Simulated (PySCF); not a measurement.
Spectra and structures to be paired. Method: TDDFT B3LYP/def2-SVPD, vertical, gas phase, core orbitals frozen in the response (PySCF 2.14.0, density-fitted response routines). Geometries: GFN2-xTB; one conformer of each isolated species. Triplets are in the Tamm–Dancoff approximation.

A. `C=C(F)F`
B. `C1CCCC=1Cl`
C. `CC(C)S`
D. `FCC=C=C[SiH](Cl)Cl`

Lowest singlet levels (six at most, fewer where fewer were computed) with oscillator strengths:

1. 245 nm (f 0.001); 197 nm (f 0.003); 191 nm (f 0.005); 185 nm (f 0.001); 180 nm (f 0.387); 177 nm (f 0.189); T1 4.52 eV
2. 203 nm (f 0.002); 193 nm (f 0.226); 193 nm (f 0.028); 175 nm (f 0.001); 175 nm (f 0.002); 173 nm (f 0.001); T1 4.19 eV
3. 175 nm (f 0.036); 157 nm (f 0.343); 152 nm (f 0.004); 148 nm (f 0.000); 133 nm (f 0.000); 127 nm (f 0.005); T1 4.78 eV
4. 231 nm (f 0.009); 207 nm (f 0.040); 192 nm (f 0.011); 182 nm (f 0.000); 174 nm (f 0.000); 160 nm (f 0.080); T1 4.97 eV

Question: Match each spectrum to its molecule.

Answer: 1 = D, 2 = B, 3 = A, 4 = C.
- A: S1 at 7.09 eV, HOMO→LUMO+1 (100%); Löwdin shares by element: HOMO carbon 71%, fluorine 21%; LUMO carbon 67%, fluorine 17% (atoms not listed hold the other 16%); HOMO -7.75 and LUMO -0.02 eV; point group C2v, 2 of its 6 listed states under f = 0.0005.
- B: S1 at 6.09 eV, HOMO→LUMO+1 (95%); Löwdin shares by element: HOMO carbon 62% or more, chlorine 21% (atoms not listed hold the other 17%); LUMO carbon 62% or more, chlorine 11%, hydrogen 7% or more (atoms not listed hold the other 20%); HOMO -6.68 and LUMO -0.02 eV.
- C: S1 at 5.36 eV, HOMO→LUMO (89%); Löwdin shares by element: HOMO sulfur 76%, carbon 7% or more, hydrogen 6% or more; LUMO sulfur 40%, carbon 17% or more, hydrogen 13% or more (atoms not listed hold the other 30%); HOMO -6.52 and LUMO 0.06 eV; point group Cs, 2 of its 6 listed states under f = 0.0005.
- D: S1 at 5.06 eV, HOMO→LUMO (97%); Löwdin shares by element: HOMO carbon 77% (atoms not listed hold the other 23%); LUMO carbon 58% or more, silicon 13% (atoms not listed hold the other 29%); HOMO -7.45 and LUMO -1.07 eV.

Time and hardware: 4 timed runs behind this (TDDFT B3LYP/def2-SVPD; inputs of 6 to 13 atoms) needed 3.4 to 54 s of wall time each, on one thread of Arm Neoverse V1 (where recorded). Some hosts were shared with other jobs, which can slow a run.
